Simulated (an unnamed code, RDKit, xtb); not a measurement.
System: tetrachlorosilane, SiCl4 (charge 0, singlet). SMILES: Cl[Si](Cl)(Cl)Cl

Atoms: Si1, Cl2, Cl3, Cl4, Cl5. Bonds: Si1-Cl2, Si1-Cl3, Si1-Cl4, Si1-Cl5.

Optimised bond lengths (Å) and angles (degrees) at several levels: GFN-FF with xtb; MMFF94 with RDKit; UFF with RDKit; GFN1-xTB with xtb; GFN2-xTB with xtb; B3LYP-D3(BJ)/def2-TZVP with the unnamed code.

```
coordinate   GFN-FF  MMFF94    UFF  GFN1-xTB  GFN2-xTB  B3LYP-D3(BJ)/def2-TZVP
-----------  ------  ------  -----  --------  --------  ----------------------
Si1-Cl2       2.095   2.029  2.094     2.027     2.014                   2.032
Cl2-Si1-Cl3   109.5   109.5  109.5     109.5     109.4                   109.5
```

The molecule is tetrahedral, so symmetry fixes the angle at 109.5°. The GFN2-xTB value of 109.4° is a small distortion left by an optimisation from an unsymmetric start, not a difference between methods.
